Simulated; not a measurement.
Input file for the program: U-CCSD(T)/cc-pV(T+d)Z on CH6Si (SMILES C[SiH3]), a point of a bond scan (R = 2.814 Å). Files ending in .json are basis or fitting sets from the Basis Set Exchange.

Input:
```yaml
crystal:
  periodic: [false, false, false]
  atoms:
    - {symbol: C, position_ang: [-1.23648686, -0.11630014, 0.01880170]}
    - {symbol: Si, position_ang: [1.56502696, 0.14720161, -0.02379740]}
    - {symbol: H, position_ang: [-1.68363263, 0.59555750, 0.71505463]}
    - {symbol: H, position_ang: [-1.52801724, -1.12125862, 0.32947400]}
    - {symbol: H, position_ang: [-1.65959714, 0.06752666, -0.97045772]}
    - {symbol: H, position_ang: [1.95468795, 1.51461862, -0.44661997]}
    - {symbol: H, position_ang: [2.16653421, -0.82256076, -0.97152832]}
    - {symbol: H, position_ang: [2.13381361, -0.10372851, 1.32303584]}
basis:
  gaussian:
    orbitals: cc-pV_T+d_Z.json
correlation: {method: ccsd_t, electrons: outside_noble_gas}
scf: {omitted_lower_state_checks: [cluster_reference]}
magnetization: {spin_polarized: true, initial_magnetization: 0}
```

The head of its log:

```
WARN dft: RAYON_NUM_THREADS=2 ignored (pool sized by the plan → 2); use --threads N
Functional definition: HF
these checks for a lower state are left out or cut short: cluster_reference
integrals: 0.60 GiB planned
856 factors; integrals over basis functions are off by at most 1.1e-3 eV
mean field: 0.45 GiB planned
mean field evaluation 1: about -8983.1683 eV, gradient 1.9e1 eV
mean field evaluation 2: about -8983.1671 eV, gradient 1.9e1 eV
mean field evaluation 4: about -8985.6315 eV, gradient 1.9e0 eV
mean field evaluation 8: about -8985.6845 eV, gradient 2.8e-4 eV
mean field evaluation 16: about -8985.6845 eV, gradient 5.1e-5 eV
mean field evaluation 32: about -8985.4601 eV, gradient 6.7e0 eV
mean field -8985.94807156 eV, -330.2275007356 hartree, gradient 4.2e-6 eV, S^2 0.497887; 3 other end points of the search recorded, 0 dependent functions left out
6 core orbitals not correlated
reference -8985.94807156 eV, -330.2275007356 hartree; 7, 7 occupied and 140, 140 virtual orbitals, 856 factors
```

Problem. Predict the final total energy.

Solution. -330.5974 hartree (reference determinant -330.2275, T1 diagnostic 0.065). Its determinant has ⟨S²⟩ = 0.50, a mixture of spin states.
